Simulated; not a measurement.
Input file for the program: U-CCSD(T)/cc-pVTZ on CF, 2S+1 = 2, a point of a bond scan (R = 2.232 Å).

Input:
```yaml
crystal:
  periodic: [false, false, false]
  atoms:
    - {symbol: C, position_ang: [-0.00000000, -0.00000000, -0.76527781]}
    - {symbol: F, position_ang: [0.00000000, 0.00000000, 1.46678247]}
basis:
  gaussian:
    orbitals: cc-pVTZ
magnetization: {spin_polarized: true, initial_magnetization: 1}
correlation: {method: ccsd_t, electrons: outside_noble_gas}
scf: {omitted_lower_state_checks: [cluster_reference]}
```

Task: What total energy does the run end on?

Result: -137.4380 hartree (reference determinant -137.0992, T1 diagnostic 0.074). Its determinant has ⟨S²⟩ = 1.64, a mixture of spin states.
